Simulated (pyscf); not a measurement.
# Routes from Cl–GeH₃ (SMILES [Cl][GeH3]) + H• (SMILES [H])

Candidate steps break at most two bonds and form at most two. Each was searched with GFN2-xTB (tblite) first. Structures and frequencies: ωB97X-D3(BJ)/def2-SVP in PySCF. Correlated levels are frozen-core, on RHF or UHF. ΔMP2 is the change of the MP2 total energy from the triple- to the quadruple-zeta basis. Energies: CCSD(T)/def2-TZVPP + ΔMP2(QZVPP), eV, from the separated reactants, doublet surface.

| products | type | ΔE‡ | ΔE | ΔG‡ 298 K | ΔG‡ 900 K | ν‡ (cm⁻¹) |
|---|---|---|---|---|---|---|
| GeH₃• + HCl | atom transfer | 0.57 | -0.32 | 0.82 | 1.39 | 1029i |
| Cl–GeH₃ + H• | substitution at Ge | 0.64 | 0.00 | 0.88 | 1.43 | 550i |

Candidates for which no direct saddle was found, with how the search ended (this doesn't prove that none exists):
- Cl–GeH₂• + H₂ by the two-bond route (H• binds to Ge while two H atoms of the GeH₃ group leave as H₂): saddle found joins the same species on both sides

Under all of these lies the exit to Cl–GeH₂• + H₂ by direct abstraction of one H atom, for which a saddle was found (barrier +0.14 eV at ωB97M-D3(BJ)). Plain bond fissions and candidates not yet searched are not listed, and one of them may be faster. Each barrier is that of the saddle found; lower ones may exist. The CCSD(T) − MP2 part came from the unnamed code, without density fitting, on the same reference. The frozen core leaves the outer d or s,p core shells of the metals and heavy elements correlated in the MP2 and CC values, and def2-TZVPP describes them poorly, which can shift differences by a few kcal/mol. Elements up to Kr have no core potential and no relativistic terms here.
